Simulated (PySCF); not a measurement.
**Which setting was changed?**

All runs: PySCF with density fitting, gas phase, non-relativistic, closed shells, each molecule at its own PBE0-D3(BJ)/def2-TZVP geometry. Shieldings use GIAOs. Starting from B97-2/pcSseg-2, one thing was changed at a time: the functional to KT3, the functional to wB97X-D, the functional to PBE0.

Changes against B97-2/pcSseg-2 in 7 molecules:

| molecule | changed to | mean 13C shielding (ppm) | HOMO energy (eV) | mean 1H shielding (ppm) |
| --- | --- | --- | --- | --- |
| N#CCCCl | KT3 | +0.4 | +1.03 | -0.09 |
| N#CCCCl | wB97X-D | -0.1 | -2.18 | +0.06 |
| N#CCCCl | PBE0 | 0.0 | -0.27 | -0.10 |
| C[C@@H](Cl)C#N | KT3 | -0.1 | +1.04 | -0.08 |
| C[C@@H](Cl)C#N | wB97X-D | 0.0 | -2.17 | +0.04 |
| C[C@@H](Cl)C#N | PBE0 | -0.1 | -0.26 | -0.10 |
| CCCF | KT3 | -2.7 | +1.20 | -0.04 |
| CCCF | wB97X-D | +1.1 | -2.19 | +0.01 |
| CCCF | PBE0 | +0.8 | -0.25 | -0.11 |
| C#CCCl | KT3 | +2.0 | +0.96 | -0.20 |
| C#CCCl | wB97X-D | -0.6 | -2.14 | +0.09 |
| C#CCCl | PBE0 | -0.9 | -0.25 | -0.10 |
| C=C=CCl | KT3 | +5.1 | +0.88 | +0.03 |
| C=C=CCl | wB97X-D | -2.0 | -2.07 | +0.05 |
| C=C=CCl | PBE0 | -1.7 | -0.24 | -0.13 |
| CC(C)F | KT3 | -2.3 | +1.17 | -0.02 |
| CC(C)F | wB97X-D | +0.6 | -2.20 | 0.00 |
| CC(C)F | PBE0 | +0.4 | -0.26 | -0.10 |
| CC(=O)O | KT3 | +3.5 | +1.22 | +0.06 |
| CC(=O)O | wB97X-D | -1.9 | -2.23 | -0.02 |
| CC(=O)O | PBE0 | -0.9 | -0.31 | -0.11 |

For `CC` the B97-2/pcSseg-2 run gave mean 13C shielding 175.3 ppm, HOMO energy -9.33 eV, mean 1H shielding 30.71 ppm. The changed runs lost their labels:

```csv
run,mean 13C shielding (ppm),HOMO energy (eV),mean 1H shielding (ppm)
A,177.0,-11.51,30.72
B,176.8,-9.57,30.61
C,172.3,-8.32,30.68
```

Problem. Which run belongs to which change?

Solution. A: wB97X-D; B: PBE0; C: KT3.

```
run  change of mean 13C shielding (ppm), here / mean of the others  change of HOMO energy (eV), here / mean of the others  change of mean 1H shielding (ppm), here / mean of the others  next best match
  A                                                    +1.7 / -0.4                                          -2.18 / -2.17                                                 +0.01 / +0.03             PBE0
  B                                                    +1.5 / -0.3                                          -0.24 / -0.26                                                 -0.10 / -0.11              KT3
  C                                                    -3.0 / +0.8                                          +1.01 / +1.07                                                 -0.03 / -0.05             PBE0
```

Each run is given to the change whose mean effect on the other molecules lies nearest, every quantity measured in units of its scatter between molecules.

Problem. Would one quantity have been enough? Give each run to the change with the nearest mean effect on that quantity alone.

Solution. HOMO energy: 3 of 3 runs rightly; mean 1H shielding: 3 of 3 runs rightly; mean 13C shielding: 0 of 3 runs rightly.

Only sets that this rule tells apart clearly are shown.

Wall times with 7 to 11 atoms in the input: B97-2/pcSseg-2 NMR shielding (8 runs), 4.7 to 36 s each; PBE0/pcSseg-2 NMR shielding (8 runs), 5.8 to 39 s each; wB97X-D/pcSseg-2 NMR shielding (8 runs), 5.9 to 45 s each; KT3/pcSseg-2 NMR shielding (8 runs), 7.1 to 47 s each. They ran on one thread of various Arm Neoverse and Intel Xeon processors. Each time covers all that its run computed. The hosts were shared, so the times are rough.
